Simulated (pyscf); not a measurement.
Structures and frequencies: ωB97X-D3(BJ)/def2-SVP in PySCF.

F–C•(F)–O–SiH₃ + HF -> F–C(F)(F)–O–SiH₃ + H•
Surface: doublet. Broken: F–H. Formed: C–F. Give ΔE‡ and ΔE from ωB97M-D3(BJ)/def2-TZVP, relative to the separated reactants.

ΔE‡ = 190.6 kJ/mol, ΔE = +34.4 kJ/mol. Zero-point energy shifts the barrier by -10.5 kJ/mol. It is an atom transfer, with an imaginary mode of 1884i cm⁻¹. The same reactants have a lower exit, to O=C(F)–F + SiH₃• + HF (no saddle counted: cutting one bond, which may have a small barrier of its own, costs +93.9 kJ/mol at ωB97M-D3(BJ), against +190.6 kJ/mol here). This is the saddle that the search found; another between the same sides may lie lower. The angle at the transferred F is 179°.
